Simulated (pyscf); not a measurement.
7 gas-phase steps of one pattern: four-centre exchange on the singlet surface, F/Cl/Br/I–H, H–Si/Ge/Sn broken and F/Cl/Br/I–Si/Ge/Sn, H–H formed. PySCF, gas phase, ωB97X-D3(BJ)/def2-SVP geometries. Electronic energies in kJ/mol, from the separated reactants; ΔE‡ and ΔE at ωB97M-D3(BJ)/def2-TZVP. Rows were drawn at random from the steps of this pattern with a verified saddle, stable references and no exit in the data more than 5 kcal/mol lower.

```csv
row,step,ΔE,ΔE‡
1,HCl (SMILES Cl) + :HSi–Cl (SMILES [SiH]Cl) [singlet] → Cl–Si:–Cl (SMILES Cl[Si]Cl) [singlet] + H₂ (SMILES [H][H]),-130.4,4.5
2,H₂N–SiH₃ (SMILES N[SiH3]) + HCl (SMILES Cl) -> H₂N–SiH₂–Cl (SMILES N[SiH2]Cl) + H₂ (SMILES [H][H]),-95.8,108.6
3,HO–SiH₂–OH (SMILES O[SiH2]O) + HCl (SMILES Cl) → HO–SiH(OH)–Cl (SMILES O[SiH](O)Cl) + H₂ (SMILES [H][H]),-95.7,107.6
4,H₃Si–SeH (SMILES [SiH3][SeH]) + HCl (SMILES Cl) → Cl–SiH₂–SeH (SMILES Cl[SiH2][SeH]) + H₂ (SMILES [H][H]),-72.2,141.8
5,Cl–SiH(Cl)–Cl (SMILES Cl[SiH](Cl)Cl) + HCl (SMILES Cl) → Cl–Si(Cl)(Cl)–Cl (SMILES Cl[Si](Cl)(Cl)Cl) + H₂ (SMILES [H][H]),-69.6,182.2
6,HO–GeH₃ (SMILES [OH][GeH3]) + HCl (SMILES Cl) → HO–GeH₂–Cl (SMILES [OH][GeH2][Cl]) + H₂ (SMILES [H][H]),-65.9,137.3
7,H₃Ge–SnH₃ (SMILES [GeH3][SnH3]) + HF (SMILES F) → F–SnH₂–GeH₃ (SMILES [F][SnH2][GeH3]) + H₂ (SMILES [H][H]),-36.2,?
```

### Question
Fit ΔE‡ = a + b·ΔE to the other rows and predict row 7.

### Answer
Over the 6 complete rows the means are -88.3 (ΔE) and 113.7 (ΔE‡); least squares gives b = 2.32 and a = 318.4 kJ/mol, with residuals of 17.9 kJ/mol (root mean square; largest 28.2, row 6). For row 7: 318.4 + 2.32 × (-36.2) = 234.4 kJ/mol, an extrapolation. The computed barrier is 110.4 kJ/mol, 124.0 under the line. The line follows the six rows it was fitted to, but fails for row 7, which lies outside their range of ΔE and is the only row with HF and with tin. Each barrier is that of the saddle found. Elements up to Kr have no core potential and no relativistic terms here. Elements past Kr carry the def2 core potentials, without spin-orbit coupling.
